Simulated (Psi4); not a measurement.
**NCO (nco radical): UMP2/cc-pVQZ-F12 (density fitting, density fitting for correlation, sweep point 3)**

What is the vertical doublet–quartet gap of NCO (nco radical) at UMP2/cc-pVQZ-F12 (density fitting, density fitting for correlation, sweep point 3)? Input form: a Python script.

The calculation is run with Psi4 1.11.

**1. The structure to begin with**

The species is NCO (3 atoms), meant as a doublet with charge 0. As SMILES, `[N]=C=O`. The coordinates come from a PBE0-D4/def2-TZVP relaxation.

Bond lengths: N1–C2 1.222 Å, C2–O3 1.171 Å. Angles: N1–C2–O3 180.0°.

**2. The energy at UMP2/cc-pVQZ-F12 (density fitting, density fitting for correlation, sweep point 3)**

File calc.py:

```python
import psi4

psi4.set_memory(1600000000)
psi4.set_num_threads(1)
psi4.set_output_file('cno.out', False)

molecule = psi4.geometry("""
0 2
N      0.968200     0.423100     0.579200
C     -0.013800    -0.006000    -0.008300
O     -0.954400    -0.417100    -0.571000
symmetry c1
""")

psi4.set_options(dict(basis='cc-pVQZ-F12', reference='uhf', puream=True, scf_type='df', num_frozen_docc=3, maxiter=150))

e, wfn = psi4.energy('mp2', return_wfn=True)
print('E =', round(e, 9))
```

Command:

```console
python calc.py
```

cno.out:

```text
Psi4 1.11 release

   => Loading Basis Set <=

    Name: CC-PVQZ-F12
    Role: ORBITAL
    Keyword: BASIS

         ---------------------------------------------------------
                                   SCF
                              UHF Reference
                        1 Threads,   1525 MiB Core
         ---------------------------------------------------------

  ==> Geometry <==

    Molecular point group: c1
    Full point group: C1

    Geometry (in Angstrom), charge = 0, multiplicity = 2:

       Center              X                  Y                   Z               Mass
    ------------   -----------------  -----------------  -----------------  -----------------
         N            0.000031536730    -0.000017200965     1.260477807679    14.003074004430
         C            0.000031536730    -0.000017200965     0.038345629885    12.000000000000
         O           -0.000051269541     0.000027963760    -1.132279353235    15.994914619570

  Running in c1 symmetry.

  Rotational constants: A = 847877175.62257  B =      0.39413  C =      0.39413 [cm^-1]
  Rotational constants: A = 25418718256198.87500  B =  11815.60263  C =  11815.60263 [MHz]
  Nuclear repulsion =   52.268880456139911

  Charge       = 0
  Multiplicity = 2
  Electrons    = 21
  Nalpha       = 11
  Nbeta        = 10

  ==> Algorithm <==

  SCF Algorithm Type is DF.
  DIIS enabled.
  MOM disabled.
  Fractional occupation disabled.
  Guess Type is SAD.
  Energy threshold   = 1.00e-08
  Density threshold  = 1.00e-08
  Integral threshold = 1.00e-12

  ==> Primary Basis <==

  Basis Set: CC-PVQZ-F12
    Blend: CC-PVQZ-F12
    Number of shells: 69
    Number of basis functions: 261
    Number of Cartesian functions: 336
    Spherical Harmonics?: true
    Max angular momentum: 4

   => Loading Basis Set <=

    Name: (CC-PVQZ-F12 AUX)
    Role: JKFIT
    Keyword: DF_BASIS_SCF

  ==> Integral Setup <==

  DFHelper Memory: AOs need 0.240 GiB; user supplied 1.118 GiB.
  SCF_SUBTYPE=INCORE selected. In-core MEM_DF algorithm will be used.
  Using in-core AOs.

  ==> MemDFJK: Density-Fitted J/K Matrices <==

    J tasked:                   Yes
    K tasked:                   Yes
    wK tasked:                   No
    Memory [MiB]:              1144
    Algorithm:                 Core
    Schwarz Cutoff:           1E-12
    Mask sparsity (%):       1.6940
    Fitting Condition:        1E-10

   => Auxiliary Basis Set <=

  Basis Set: (CC-PVQZ-F12 AUX)
    Blend: CC-PV5Z-JKFIT
    Number of shells: 96
    Number of basis functions: 438
    Number of Cartesian functions: 648
    Spherical Harmonics?: true
    Max angular momentum: 6

  Minimum eigenvalue in the overlap matrix is 1.0199173209E-05.
  Reciprocal condition number of the overlap matrix is 1.2652035142E-06.
    Using symmetric orthogonalization.

  ==> Pre-Iterations <==

  SCF Guess: Superposition of Atomic Densities via on-the-fly atomic UHF (no occupation information).

   -------------------------
    Irrep   Nso     Nmo
   -------------------------
     A        261     261
   -------------------------
    Total     261     261
   -------------------------

  ==> Iterations <==

                           Total Energy        Delta E     RMS |[F,P]|

   @DF-UHF iter SAD:  -166.13772200191892   -1.66138e+02   0.00000e+00
   @DF-UHF iter   1:  -167.14072618603325   -1.00300e+00   1.39500e-03 DIIS/ADIIS
   @DF-UHF iter   2:  -167.18262829278578   -4.19021e-02   8.60670e-04 DIIS/ADIIS
   @DF-UHF iter   3:  -167.20192288234628   -1.92946e-02   1.78954e-04 DIIS/ADIIS
   @DF-UHF iter   4:  -167.20442384736199   -2.50097e-03   8.65736e-05 DIIS
   @DF-UHF iter   5:  -167.20494226697303   -5.18420e-04   5.22675e-05 DIIS
   @DF-UHF iter   6:  -167.20531915811978   -3.76891e-04   3.11871e-05 DIIS
   @DF-UHF iter   7:  -167.20556356317289   -2.44405e-04   2.05941e-05 DIIS
   @DF-UHF iter   8:  -167.20570831177972   -1.44749e-04   1.23109e-05 DIIS
   @DF-UHF iter   9:  -167.20577111282313   -6.28010e-05   6.23355e-06 DIIS
   @DF-UHF iter  10:  -167.20578658462446   -1.54718e-05   1.94086e-06 DIIS
   @DF-UHF iter  11:  -167.20578742876828   -8.44144e-07   5.89421e-07 DIIS
   @DF-UHF iter  12:  -167.20578748238484   -5.36166e-08   1.97957e-07 DIIS
   @DF-UHF iter  13:  -167.20578748812633   -5.74150e-09   1.16122e-07 DIIS
   @DF-UHF iter  14:  -167.20578749093534   -2.80900e-09   7.85000e-08 DIIS
   @DF-UHF iter  15:  -167.20578749295959   -2.02425e-09   4.03982e-08 DIIS
   @DF-UHF iter  16:  -167.20578749364597   -6.86384e-10   1.12779e-08 DIIS
   @DF-UHF iter  17:  -167.20578749368323   -3.72609e-11   3.76115e-09 DIIS
  Energy and wave function converged.

  ==> Post-Iterations <==

   @Spin Contamination Metric:   8.906484884E-02
   @S^2 Expected:                7.500000000E-01
   @S^2 Observed:                8.390648488E-01
   @S   Expected:                5.000000000E-01
   @S   Observed:                5.000000000E-01

    Orbital Energies [Eh]
    ---------------------

    Alpha Occupied:

       1A    -20.693059     2A    -15.648132     3A    -11.407723
       4A     -1.538131     5A     -1.295620     6A     -0.806809
       7A     -0.730938     8A     -0.698758     9A     -0.646600
      10A     -0.555200    11A     -0.495697

    Alpha Virtual:

      12A      0.041898    13A      0.051611    14A      0.053464
      15A      0.055474    16A      0.112052    17A      0.118268
      18A      0.120762    19A      0.158705    20A      0.163361
      21A      0.165061    22A      0.185813    23A      0.193700
      24A      0.200757    25A      0.203581    26A      0.313847
      27A      0.317375    28A      0.350345    29A      0.404742
      30A      0.435521    31A      0.447989    32A      0.449687
      33A      0.472996    34A      0.473235    35A      0.520757
      36A      0.526687    37A      0.535991    38A      0.581667
      39A      0.708890    40A      0.787905    41A      0.787949
      42A      0.830179    43A      0.845923    44A      0.870824
      45A      0.875891    46A      0.900849    47A      0.921815
      48A      0.921851    49A      0.998254    50A      1.069429
      51A      1.073010    52A      1.073050    53A      1.144436
      54A      1.204553    55A      1.223641    56A      1.296951
      57A      1.356110    58A      1.371818    59A      1.388148
      60A      1.388243    61A      1.452766    62A      1.466770
      63A      1.514929    64A      1.578192    65A      1.578206
      66A      1.603605    67A      1.622857    68A      1.626901
      69A      1.631999    70A      1.670546    71A      1.868959
      72A      1.884046    73A      1.916953    74A      1.987420
      75A      1.987919    76A      2.018868    77A      2.018876
      78A      2.032042    79A      2.072105    80A      2.085853
      81A      2.249426    82A      2.249428    83A      2.273608
      84A      2.280219    85A      2.309471    86A      2.310064
      87A      2.422179    88A      2.525337    89A      2.525415
      90A      2.555684    91A      2.574711    92A      2.578855
      93A      2.579453    94A      2.587708    95A      2.606055
      96A      2.690533    97A      2.690535    98A      2.705136
      99A      2.741085   100A      2.741099   101A      2.823695
     102A      2.837589   103A      2.989928   104A      2.989969
     105A      3.082015   106A      3.144936   107A      3.144936
     108A      3.240651   109A      3.241027   110A      3.296077
     111A      3.308417   112A      3.312682   113A      3.356369
     114A      3.361942   115A      3.366011   116A      3.380861
     117A      3.499307   118A      3.703016   119A      3.703187
     120A      3.802254   121A      3.830534   122A      3.897505
     123A      3.897607   124A      3.972871   125A      4.010974
     126A      4.011034   127A      4.011071   128A      4.039470
     129A      4.059737   130A      4.302846   131A      4.352811
     132A      4.377023   133A      4.409505   134A      4.432508
     135A      4.452476   136A      4.452593   137A      4.574796
     138A      4.574909   139A      4.633562   140A      4.688377
     141A      4.904189   142A      5.040594   143A      5.041245
     144A      5.090184   145A      5.112786   146A      5.242312
     147A      5.598732   148A      5.625695   149A      5.776357
     150A      5.795182   151A      5.795231   152A      5.866625
     153A      5.866630   154A      5.920511   155A      5.920526
     156A      6.043603   157A      6.056552   158A      6.109313
     159A      6.302955   160A      6.326828   161A      6.478866
     162A      6.482711   163A      6.495215   164A      6.724401
     165A      6.724401   166A      6.856133   167A      6.856135
     168A      7.039059   169A      7.039059   170A      7.219312
     171A      7.250329   172A      7.252143   173A      7.601452
     174A      7.601621   175A      7.617373   176A      7.637939
     177A      7.888768   178A      7.899516   179A      7.899835
     180A      7.899835   181A      7.939496   182A      7.941422
     183A      7.990722   184A      8.212237   185A      8.212247
     186A      8.252547   187A      8.773523   188A      8.792772
     189A      8.819868   190A      9.046165   191A      9.046166
     192A      9.112120   193A      9.112625   194A      9.134663
     195A      9.157386   196A      9.392398   197A      9.392414
     198A      9.493500   199A      9.767769   200A      9.768018
     201A      9.791307   202A     10.157161   203A     10.317628
     204A     10.340851   205A     10.389133   206A     10.389426
     207A     10.866435   208A     10.894986   209A     10.995627
     210A     11.321002   211A     11.356853   212A     11.573508
     213A     11.912911   214A     11.912939   215A     12.177042
     216A     12.196830   217A     12.224006   218A     12.307509
     219A     12.311262   220A     12.575380   221A     13.005322
     222A     13.035318   223A     13.358408   224A     14.542675
     225A     14.573515   226A     14.591802   227A     14.591803
     228A     14.619447   229A     15.765896   230A     15.779734
     231A     15.933045   232A     16.126864   233A     16.126872
     234A     16.394110   235A     16.394529   236A     17.529539
     237A     17.636217   238A     17.657511   239A     19.196996
     240A     22.053585   241A     22.053639   242A     23.046636
     243A     23.074904   244A     23.762003   245A     25.375127
     246A     25.376836   247A     27.863808   248A     27.863911
     249A     28.526930   250A     28.749567   251A     28.773844
     252A     29.658098   253A     35.808935   254A     35.834066
     255A     36.950676   256A     39.984792   257A     46.639141
     258A     46.661981   259A     47.815582   260A     52.189185
     261A     64.922234

    Beta Occupied:

       1A    -20.672681     2A    -15.622590     3A    -11.417183
       4A     -1.493041     5A     -1.203050     6A     -0.781797
       7A     -0.692558     8A     -0.603072     9A     -0.597939
      10A     -0.453923

    Beta Virtual:

      11A     -0.020933    12A      0.042213    13A      0.052976
      14A      0.053547    15A      0.055872    16A      0.112053
      17A      0.120502    18A      0.124695    19A      0.158572
      20A      0.162250    21A      0.163537    22A      0.196915
      23A      0.201242    24A      0.207189    25A      0.270221
      26A      0.310870    27A      0.315496    28A      0.351598
      29A      0.406604    30A      0.453075    31A      0.454648
      32A      0.472281    33A      0.472813    34A      0.477248
      35A      0.522100    36A      0.539627    37A      0.561982
      38A      0.584205    39A      0.715281    40A      0.807234
      41A      0.807265    42A      0.847236    43A      0.847763
      44A      0.868364    45A      0.870078    46A      0.907403
      47A      0.920415    48A      0.920427    49A      1.008473
      50A      1.070522    51A      1.088038    52A      1.088298
      53A      1.152099    54A      1.228915    55A      1.240671
      56A      1.307119    57A      1.375129    58A      1.377415
      59A      1.383167    60A      1.383194    61A      1.467564
      62A      1.475476    63A      1.521324    64A      1.584591
      65A      1.584689    66A      1.635231    67A      1.638391
      68A      1.640076    69A      1.654520    70A      1.679229
      71A      1.883364    72A      1.884644    73A      1.921222
      74A      2.008252    75A      2.008264    76A      2.024011
      77A      2.024012    78A      2.040038    79A      2.078657
      80A      2.084067    81A      2.249074    82A      2.249074
      83A      2.278562    84A      2.286916    85A      2.313620
      86A      2.314294    87A      2.427823    88A      2.552129
      89A      2.552281    90A      2.573714    91A      2.575674
      92A      2.581517    93A      2.581843    94A      2.610663
      95A      2.611857    96A      2.697360    97A      2.697360
      98A      2.709824    99A      2.738028   100A      2.738032
     101A      2.831757   102A      2.836379   103A      2.990502
     104A      2.990617   105A      3.088497   106A      3.147677
     107A      3.147677   108A      3.265915   109A      3.265968
     110A      3.311082   111A      3.311788   112A      3.314112
     113A      3.363652   114A      3.363972   115A      3.375312
     116A      3.382136   117A      3.511208   118A      3.713515
     119A      3.713608   120A      3.840118   121A      3.842630
     122A      3.918300   123A      3.918457   124A      3.979251
     125A      4.012784   126A      4.012792   127A      4.026757
     128A      4.053068   129A      4.061718   130A      4.311033
     131A      4.375038   132A      4.382123   133A      4.438164
     134A      4.440230   135A      4.455050   136A      4.455094
     137A      4.607910   138A      4.607911   139A      4.638656
     140A      4.696154   141A      4.917699   142A      5.061482
     143A      5.061640   144A      5.108766   145A      5.116861
     146A      5.247335   147A      5.626077   148A      5.631039
     149A      5.785194   150A      5.813952   151A      5.813954
     152A      5.866450   153A      5.866475   154A      5.927199
     155A      5.927205   156A      6.047917   157A      6.055962
     158A      6.115541   159A      6.319394   160A      6.328837
     161A      6.489321   162A      6.494911   163A      6.497962
     164A      6.716884   165A      6.716884   166A      6.857754
     167A      6.857755   168A      7.028129   169A      7.028129
     170A      7.224052   171A      7.256217   172A      7.256567
     173A      7.603385   174A      7.603420   175A      7.629218
     176A      7.639415   177A      7.888406   178A      7.896752
     179A      7.925587   180A      7.925587   181A      7.981687
     182A      7.982016   183A      7.997778   184A      8.229586
     185A      8.229587   186A      8.258670   187A      8.778460
     188A      8.819194   189A      8.827300   190A      9.060593
     191A      9.060594   192A      9.121720   193A      9.121929
     194A      9.147648   195A      9.160091   196A      9.402249
     197A      9.402251   198A      9.501451   199A      9.792580
     200A      9.792987   201A      9.798664   202A     10.165877
     203A     10.339079   204A     10.345862   205A     10.404581
     206A     10.404715   207A     10.890345   208A     10.901827
     209A     11.006389   210A     11.353400   211A     11.367718
     212A     11.587474   213A     11.947740   214A     11.947742
     215A     12.190613   216A     12.199326   217A     12.239743
     218A     12.331877   219A     12.332713   220A     12.589201
     221A     13.028732   222A     13.042978   223A     13.365691
     224A     14.572398   225A     14.579834   226A     14.585650
     227A     14.585658   228A     14.625594   229A     15.771576
     230A     15.780277   231A     15.943720   232A     16.151431
     233A     16.151431   234A     16.411843   235A     16.411939
     236A     17.536444   237A     17.651407   238A     17.661594
     239A     19.198897   240A     22.076286   241A     22.076287
     242A     23.065911   243A     23.080169   244A     23.770932
     245A     25.369911   246A     25.373315   247A     27.881064
     248A     27.881080   249A     28.526842   250A     28.765990
     251A     28.776934   252A     29.663577   253A     35.829756
     254A     35.841521   255A     36.956207   256A     39.981614
     257A     46.655717   258A     46.665782   259A     47.819841
     260A     52.197721   261A     64.929629

    Final Occupation by Irrep:
              A
    DOCC [    10 ]
    SOCC [     1 ]
    NA   [    11 ]
    NB   [    10 ]

  @DF-UHF Final Energy:  -167.20578749368323

   => Energetics <=

    Nuclear Repulsion Energy =             52.2688804561399110
    One-Electron Energy =                -330.8948350775860945
    Two-Electron Energy =                 111.4201671277629373
    Total Energy =                       -167.2057874936832320

  UHF NO Occupations:
  HONO-2 :    9  A 1.9957224
  HONO-1 :   10  A 1.9621341
  HONO-0 :   11  A 1.0000000
  LUNO+0 :   12  A 0.0378659
  LUNO+1 :   13  A 0.0042776
  LUNO+2 :   14  A 0.0018546
  LUNO+3 :   15  A 0.0006286

Computation Completed

Properties will be evaluated at   0.000000,   0.000000,   0.000000 [a0]

Properties computed using the SCF density matrix

 Multipole Moments:

 ------------------------------------------------------------------------------------
     Multipole            Electronic (a.u.)      Nuclear  (a.u.)        Total (a.u.)
 ------------------------------------------------------------------------------------

 L = 1.  Multiply by 2.5417464519 to convert [e a0] to [Debye]
 Dipole X            :          0.0000404           -0.0000003            0.0000401
 Dipole Y            :         -0.0000220            0.0000002           -0.0000219
 Dipole Z            :         -0.2914173           -0.0091017           -0.3005190
 Magnitude           :                                                    0.3005190

 ------------------------------------------------------------------------------------

	total time  =          5 seconds =       0.08 minutes

  //>>>>>>>>>>>>>>>>>>>>>>>>>>>>>>>>>>>//
  //               DFMP2               //
  //<<<<<<<<<<<<<<<<<<<<<<<<<<<<<<<<<<<//

   => Loading Basis Set <=

    Name: (CC-PVQZ-F12 AUX)
    Role: RIFIT
    Keyword: DF_BASIS_MP2

	 --------------------------------------------------------
	                          DF-MP2
	      2nd-Order Density-Fitted Moller-Plesset Theory
	              UMP2 Wavefunction,   1 Threads

	 --------------------------------------------------------

	 --------------------------------------------------------
	                 NBF =   261, NAUX =   579
	 --------------------------------------------------------
	   CLASS    FOCC     OCC    AOCC    AVIR     VIR    FVIR
	   ALPHA       3      11       8     250     250       0
	    BETA       3      10       7     251     251       0
	 --------------------------------------------------------

	-----------------------------------------------------------
	 ==================> DF-MP2 Energies <====================
	-----------------------------------------------------------
	 Reference Energy          =    -167.2057874936832320 [Eh]
	 Singles Energy            =      -0.0000000000000000 [Eh]
	 Same-Spin Energy          =      -0.1443289222944904 [Eh]
	 Opposite-Spin Energy      =      -0.4238635754931011 [Eh]
	 Correlation Energy        =      -0.5681924977875915 [Eh]
	 Total Energy              =    -167.7739799914708101 [Eh]
	-----------------------------------------------------------
	 ================> DF-SCS-MP2 Energies <==================
	-----------------------------------------------------------
	 SCS Same-Spin Scale       =       0.3333333333333333 [-]
	 SCS Opposite-Spin Scale   =       1.2000000000000000 [-]
	 SCS Same-Spin Energy      =      -0.0481096407648301 [Eh]
	 SCS Opposite-Spin Energy  =      -0.5086362905917213 [Eh]
	 SCS Correlation Energy    =      -0.5567459313565515 [Eh]
	 SCS Total Energy          =    -167.7625334250397771 [Eh]
	-----------------------------------------------------------

	total time  =          2 seconds =       0.03 minutes
```

On the terminal:

```text
E = -167.773979991
```

It took 7.8 s on 1 thread of Intel Xeon Platinum 8375C at 2.90GHz (Ice Lake), shared host; peak memory 0.56 GiB.

(Part 1 of 2 ends here.)
